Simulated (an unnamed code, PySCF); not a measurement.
# Cohesive energy of zinc-blende BAs at several levels of theory

No measured value is used here.

```
level (code)            value (eV/atom)  cell (Å³/atom)
----------------------  ---------------  --------------
LDA (unnamed code)                       5.61           13.25
PBE (unnamed code)                       4.64           13.90
PBE-D4 (unnamed code)                    5.01           13.46
PBEsol-D3(BJ) (unnamed code)             5.36           13.23
r²SCAN (unnamed code)                    4.63           13.68
PBE0 (unnamed code)                      4.60           13.57
r²SCAN0 (unnamed code)                   4.55           13.48
Hartree–Fock (PySCF)         2.70 ± 0.1           13.95
MP2 (PySCF)                  4.88 ± 0.2           13.33
CCSD(T) (PySCF)              4.50 ± 0.2           13.56
```

Free atoms are spin-polarised, in the lowest state found; at levels without +SOC their spin–orbit coupling is left out.  A ± on a computed value is a rough bar: the spread of its extrapolation, a floor set from checks against published values, or a statistical error. Each level is taken at its own relaxed cell. Cutoffs and k meshes differ between the levels. The unnamed code's density-functional and Hartree–Fock values are scalar-relativistic unless marked +SOC, with PAW data made under PBE.

The unnamed code is a first-principles code.
